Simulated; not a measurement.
## Lattice constants (Å)

A. Ru (hcp, P6₃/mmc)
B. Co (hcp, P6₃/mmc), parallel moments

Plane-wave PAW calculations with the program, its PAW set soft_1. Each column's cells are at rest at that level. Cells are local rest points, mostly with their start's symmetry. Distinct lengths of the conventional cell; for sheets those of the run's cell.

```json
[
 {"system": "A", "PBE": "2.722, 4.294", "r2SCAN (own geometry)": "[?]"},
 {"system": "B", "PBE": "2.493, 4.037", "r2SCAN (own geometry)": "2.470, 4.022"}
]
```

### Question
What belongs in the gaps?

### Answer

- A, r2SCAN (own geometry): 2.706, 4.265
